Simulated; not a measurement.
Born–Oppenheimer molecular dynamics of BFH₃N (6 atoms, charge 0, multiplicity 1). It starts at the highest image of a converged band. Of that band: Neighbouring images differ by up to 2.5 eV, so the band resolves the path poorly. A vibrational analysis at the climbing image gives one clearly imaginary mode, 721i cm⁻¹: a first-order saddle point.

These are results of RKS PBE0-D4/def2-SVP, not measurements.

```json
{
  "ensemble": "NVE (velocity Verlet)",
  "time step": "0.5 fs",
  "steps asked": "200",
  "starting velocities drawn for": "100 K",
  "seed": "3623"
}
```

First frame:

```xyz
6
Properties=species:S:1:pos:R:3
B 0.159 0.320 -0.614
F 0.568 -0.383 1.185
H 1.146 0.117 0.418
N -1.168 0.053 -0.798
H -1.726 -0.415 -0.090
H -1.657 0.308 -1.648
```

Problem. What does the run give?

Solution. All steps were run.

```
steps done                                               : 200
time covered                                             : 100 fs
mean temperature over the second half                    : 138 K
spread of the potential energy over the second half      : 4.9 meV per atom
mean potential energy of the second half above the start : -3.3 meV per atom
```

The conserved energy stayed within 0.075 meV per atom of its start (net change 0.041 meV per atom), so the integration is sound. The kinetic energy rose, since the run started high on the potential surface and went downhill. It ends in pieces (BH2N + FH), so much of that is their flight and rotation, not heat. A run of 0.1 ps of so small a system gives no equilibrium averages. The orbitals stay closed-shell, which can raise the energy where a bond breaks towards radicals; this wasn't checked here.

Problem. What happens to the structure?

Solution. Between its relaxed ends the band would form F2–H3 and break B1–F2, B1–H3. These pairs go: F2–H3 1.08 → 0.94 Å, B1–F2 1.97 → 2.92 Å, B1–H3 1.44 → 2.20 Å. In the last frame they stand as after the step (other bonds may differ from the relaxed reactants and products). It ends as BH2N + FH. Pairs count as bonded within 1.25 times the sum of covalent radii (0.12 Å more for H–H). The details hang on the random start.

Problem. How do temperature and energy run in time?

Solution. 
| time (fs) | T (K) | potential energy less start (eV) | conserved less start (meV/atom) |
| --- | --- | --- | --- |
| 0 | 100 | 0.000 | 0.00 |
| 8 | 55 | 0.024 | 0.03 |
| 16 | 78 | 0.012 | 0.06 |
| 24 | 127 | -0.013 | 0.06 |
| 32 | 198 | -0.051 | 0.02 |
| 40 | 255 | -0.080 | 0.01 |
| 48 | 223 | -0.063 | 0.04 |
| 56 | 209 | -0.056 | 0.07 |
| 64 | 191 | -0.047 | 0.04 |
| 72 | 131 | -0.016 | 0.02 |
| 80 | 101 | 0.000 | 0.03 |
| 88 | 95 | 0.003 | 0.04 |
| 96 | 66 | 0.018 | 0.05 |

Time of the run: 3.9 min on 1 thread of Arm Neoverse V1, on a shared host, peak memory 0.099 GiB.
